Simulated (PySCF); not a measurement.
# C6H10: magnetic properties

Wanted: magnetic properties for C6H10 (`C[C@@H]1[C@H]2CC[C@@H]12`).

Computed with PySCF 2.14.0 and routines of our own; the level stands in each step. Atoms count from 0.

## (1) The system as given

16 atoms, charge 0, multiplicity 1; geometry from: GFN2-xTB.

## (2) Magnetic properties: GIAO PBE0/pcSseg-1

What the job is given:

```
{"job": {"kind": "mag", "xc": "PBE0", "basis": "pcSseg-1", "isotopologues": 2}, "charge": 0, "multiplicity": 1}
C      2.198811    -0.076062     0.276433
C      0.725762    -0.397741     0.241426
C     -0.109705     0.222268    -0.838616
C     -1.514659    -0.365199    -0.798240
C     -1.654100     0.113869     0.662692
C     -0.245760     0.690423     0.589709
H      2.592688    -0.194534     1.284683
H      2.372808     0.948871    -0.042863
H      2.751469    -0.741345    -0.385085
H      0.490078    -1.410756     0.550878
H      0.324646     0.719536    -1.690545
H     -2.210501     0.125877    -1.475053
H     -1.570672    -1.443210    -0.952487
H     -2.426406     0.869353     0.790981
H     -1.796318    -0.668918     1.408511
H      0.064260     1.616513     1.046056
```

Level: GIAO PBE0/pcSseg-1 magnetisability, rotational g tensor and spin-rotation constants, non-relativistic, gas phase.

Run with:

```console
$ OMP_NUM_THREADS=1 python excited_run.py task.json out
```

This one command runs all jobs of the session in turn.

The log of the run:

```text
coarse grid: 12720 points
cycle   1  E = -234.2041050558  dE =  8.886e-01  |g| = 3.717e-01  |ddm| = 3.486e+00
cycle   2  E = -234.1950482431  dE =  9.057e-03  |g| = 4.338e-01  |ddm| = 7.872e-01
cycle   3  E = -234.2440188639  dE = -4.897e-02  |g| = 3.457e-02  |ddm| = 4.518e-01
cycle   4  E = -234.2441974615  dE = -1.786e-04  |g| = 1.800e-02  |ddm| = 4.548e-02
cycle   5  E = -234.2442702508  dE = -7.279e-05  |g| = 3.872e-03  |ddm| = 1.885e-02
cycle   6  E = -234.2442737921  dE = -3.541e-06  |g| = 6.626e-04  |ddm| = 3.672e-03
final grid: 120968 points
cycle   7  E = -234.2812313973  dE = -4.350e-05  |g| = 8.660e-03  |ddm| = 3.665e-02
cycle   8  E = -234.2812227651  dE =  8.632e-06  |g| = 1.058e-02  |ddm| = 1.859e-02
cycle   9  E = -234.2812512223  dE = -2.846e-05  |g| = 5.574e-04  |ddm| = 1.028e-02
cycle  10  E = -234.2812512844  dE = -6.204e-08  |g| = 2.078e-04  |ddm| = 7.430e-04
cycle  11  E = -234.2812512944  dE = -9.980e-09  |g| = 3.469e-05  |ddm| = 1.916e-04
cycle  12  E = -234.2812512946  dE = -2.619e-10  |g| = 1.273e-05  |ddm| = 5.158e-05
converged SCF energy = -234.2812512946

Magnetisability tensor (1e-30 J/T^2)
    -1243.21     -163.31       39.46
     -163.31    -1038.61      -34.27
       39.46      -34.27    -1080.60
isotropic -1120.81   principal values   -1334.92  -1095.60   -931.91
isotropic susceptibility -67.497 1e-6 cm^3/mol

Inertial axes            a          b          c
rot. const./GHz      8.7740     2.7891     2.4878
chi total           -73.992    -65.979    -62.519
chi diamagnetic    -235.435   -550.023   -601.846
chi paramagnetic    161.443    484.044    539.327
quadrupole/D A        0.458     -1.196      0.738
g nuclear            0.6899     0.6328     0.6237
g electronic        -0.6655    -0.6342    -0.6303
g total              0.0245    -0.0014    -0.0067

Spin-rotation constants (kHz, H = +C I.J)
atom  isotope        aa         bb         cc
  6     1H       -0.734     -0.052     -0.215
  7     1H       -1.016     -0.337      0.042
  8     1H       -0.734     -0.052     -0.215
  9     1H       -0.958     -0.323      0.046
 10     1H       -0.949     -0.122     -0.116
 11     1H       -0.303     -0.238     -0.149
 12     1H       -1.014     -0.228      0.019
 13     1H       -0.303     -0.238     -0.149
 14     1H       -1.014     -0.228      0.019
 15     1H       -0.949     -0.122     -0.117
  0    13C*       1.101      0.420      0.349
  1    13C*       1.446      0.485      0.306
  2    13C*       1.010      0.553      0.343
  3    13C*       1.320      0.468      0.336
* in the singly substituted isotopologue

Isotopologues: g along a, b, c
2H    at 6,7,8,9,10,11,     0.0181    -0.0011    -0.0055
13C   at 0                  0.0244    -0.0014    -0.0065
```

It took 14 s on 1 thread of Arm Neoverse V2, shared host; peak memory 0.71 GiB.

Key values:

```csv
quantity,value
magnetisability,-1121·10⁻³⁰ J/T²
molar susceptibility,-67.5·10⁻⁶ cm³/mol
"rotational g (a, b, c)","0.0245, -0.0014, -0.0067"
```

## (3) Magnetic properties: GIAO KT1/3-21G in acetone

The job, as its differences from that of step 2:

```diff
@@ -1,2 +1,2 @@
-{"job": {"kind": "mag", "xc": "PBE0", "basis": "pcSseg-1", "isotopologues": 2}, "charge": 0, "multiplicity": 1}
+{"job": {"kind": "mag", "xc": "KT1", "basis": "3-21G", "solvent": "acetone"}, "charge": 0, "multiplicity": 1}
 C      2.198811    -0.076062     0.276433
```

Method: GIAO KT1/3-21G magnetisability, non-relativistic, IEF-PCM acetone.

The log of the run:

```text
coarse grid: 12720 points
cycle   1  E = -236.4367971722  dE =  5.797e-01  |g| = 3.485e-01  |ddm| = 3.861e+00
cycle   2  E = -236.4192197645  dE =  1.758e-02  |g| = 4.408e-01  |ddm| = 1.136e+00
cycle   3  E = -236.4722170627  dE = -5.300e-02  |g| = 1.933e-02  |ddm| = 6.657e-01
cycle   4  E = -236.4723078962  dE = -9.083e-05  |g| = 1.107e-02  |ddm| = 7.481e-02
cycle   5  E = -236.4723392126  dE = -3.132e-05  |g| = 1.435e-03  |ddm| = 1.860e-02
cycle   6  E = -236.4723397670  dE = -5.544e-07  |g| = 1.233e-04  |ddm| = 2.541e-03
final grid: 120968 points
cycle   7  E = -236.4257756696  dE = -1.269e-04  |g| = 4.724e-03  |ddm| = 4.155e-02
cycle   8  E = -236.4257708914  dE =  4.778e-06  |g| = 6.306e-03  |ddm| = 2.070e-02
cycle   9  E = -236.4257818673  dE = -1.098e-05  |g| = 2.039e-04  |ddm| = 1.149e-02
cycle  10  E = -236.4257818762  dE = -8.906e-09  |g| = 1.029e-04  |ddm| = 3.821e-04
cycle  11  E = -236.4257818788  dE = -2.652e-09  |g| = 1.150e-05  |ddm| = 1.534e-04
cycle  12  E = -236.4257818788  dE = -3.507e-11  |g| = 4.340e-06  |ddm| = 3.100e-05
converged SCF energy = -236.4257818788

Magnetisability tensor (1e-30 J/T^2)
    -1240.24     -166.09       42.20
     -166.09    -1024.09      -44.60
       42.20      -44.60    -1093.11
isotropic -1119.15   principal values   -1331.41  -1111.76   -914.26
isotropic susceptibility -67.397 1e-6 cm^3/mol

Inertial axes            a          b          c
rot. const./GHz      8.7740     2.7891     2.4878
chi total           -73.782    -66.952    -61.456
chi diamagnetic    -235.211   -549.160   -600.929
chi paramagnetic    161.429    482.208    539.474
quadrupole/D A        1.212     -1.527      0.315
```

It took 5.5 s on 1 thread of Arm Neoverse V2, shared host; peak memory 0.48 GiB.

In short:

```csv
quantity,value
magnetisability,-1119·10⁻³⁰ J/T²
molar susceptibility,-67.4·10⁻⁶ cm³/mol
```

## (4) Magnetic properties: GIAO PBE/6-311G**

The job, as its differences from that of step 3:

```diff
@@ -1,2 +1,2 @@
-{"job": {"kind": "mag", "xc": "KT1", "basis": "3-21G", "solvent": "acetone"}, "charge": 0, "multiplicity": 1}
+{"job": {"kind": "mag", "xc": "PBE", "basis": "6-311G**", "scf": {"aux": "def2-universal-jkfit"}}, "charge": 0, "multiplicity": 1}
 C      2.198811    -0.076062     0.276433
```

With the program's defaults for keys left out, this is: GIAO PBE/6-311G** magnetisability, rotational g tensor and spin-rotation constants, non-relativistic, gas phase.

The log of the run:

```text
final grid: 120968 points
cycle   1  E = -234.2288372637  dE =  6.365e-01  |g| = 5.819e-01  |ddm| = 3.141e+00
cycle   2  E = -234.0807884066  dE =  1.480e-01  |g| = 9.536e-01  |ddm| = 1.508e+00
cycle   3  E = -234.3249844474  dE = -2.442e-01  |g| = 7.402e-02  |ddm| = 1.049e+00
cycle   4  E = -234.3258667985  dE = -8.824e-04  |g| = 4.084e-02  |ddm| = 1.063e-01
cycle   5  E = -234.3262456529  dE = -3.789e-04  |g| = 8.189e-03  |ddm| = 3.600e-02
cycle   6  E = -234.3262609461  dE = -1.529e-05  |g| = 2.182e-03  |ddm| = 8.259e-03
cycle   7  E = -234.3262620505  dE = -1.104e-06  |g| = 4.955e-04  |ddm| = 1.993e-03
cycle   8  E = -234.3262621063  dE = -5.585e-08  |g| = 9.807e-05  |ddm| = 5.051e-04
cycle   9  E = -234.3262621079  dE = -1.619e-09  |g| = 5.596e-05  |ddm| = 1.377e-04
cycle  10  E = -234.3262621087  dE = -7.752e-10  |g| = 7.547e-06  |ddm| = 5.372e-05
converged SCF energy = -234.3262621087

Magnetisability tensor (1e-30 J/T^2)
    -1220.83     -162.25       39.51
     -162.25    -1021.10      -33.94
       39.51      -33.94    -1062.50
isotropic -1101.48   principal values   -1312.80  -1077.40   -914.22
isotropic susceptibility -66.332 1e-6 cm^3/mol

Inertial axes            a          b          c
rot. const./GHz      8.7740     2.7891     2.4878
chi total           -72.648    -64.883    -61.467
chi diamagnetic    -235.370   -550.181   -601.898
chi paramagnetic    162.722    485.298    540.431
quadrupole/D A        0.265     -1.009      0.744
g nuclear            0.6899     0.6328     0.6237
g electronic        -0.6707    -0.6359    -0.6316
g total              0.0192    -0.0031    -0.0080

Spin-rotation constants (kHz, H = +C I.J)
atom  isotope        aa         bb         cc
  6     1H       -0.744     -0.051     -0.220
  7     1H       -1.028     -0.345      0.047
  8     1H       -0.744     -0.050     -0.220
  9     1H       -0.974     -0.328      0.056
 10     1H       -0.966     -0.119     -0.113
 11     1H       -0.296     -0.240     -0.151
 12     1H       -1.020     -0.232      0.023
 13     1H       -0.297     -0.240     -0.151
 14     1H       -1.020     -0.232      0.023
 15     1H       -0.966     -0.119     -0.114
  0    13C*       1.090      0.428      0.357
  1    13C*       1.504      0.505      0.323
  2    13C*       1.051      0.571      0.358
  3    13C*       1.349      0.477      0.345
* in the singly substituted isotopologue
```

Wall time 22 s (1 thread of Arm Neoverse V2, shared host); peak memory 0.49 GiB.

From this job:

```csv
quantity,value
magnetisability,-1101·10⁻³⁰ J/T²
molar susceptibility,-66.3·10⁻⁶ cm³/mol
"rotational g (a, b, c)","0.0192, -0.0031, -0.0080"
```

## (5) Magnetic properties side by side

```csv
level,ξ (10⁻³⁰ J/T²),g(a),g(b),gap (eV),functions,time
GIAO PBE0/pcSseg-1,-1121,0.0245,-0.0014,9.19,152,14 s
GIAO PBE/6-311G**,-1101,0.0192,-0.0031,7.01,168,22 s
```

## (6) Outcome

| quantity | value |
| --- | --- |
| magnetisability (step 2, GIAO PBE0/pcSseg-1) | -1121·10⁻³⁰ J/T² |
| molar susceptibility (step 2, GIAO PBE0/pcSseg-1) | -67.5·10⁻⁶ cm³/mol |
| rotational g (a, b, c) (step 2, GIAO PBE0/pcSseg-1) | 0.0245, -0.0014, -0.0067 |
| magnetisability over the levels | -1121 to -1101·10⁻³⁰ J/T² |

**Reading.** The magnetisability spreads by 1.7 % over 2 levels, from GIAO PBE0/pcSseg-1 (14 s) to GIAO PBE/6-311G** (22 s); the runs took 14 s to 22 s. Two levels can agree by chance, so this spread shows no convergence. Vibrational averaging and real surroundings are missing from these values.
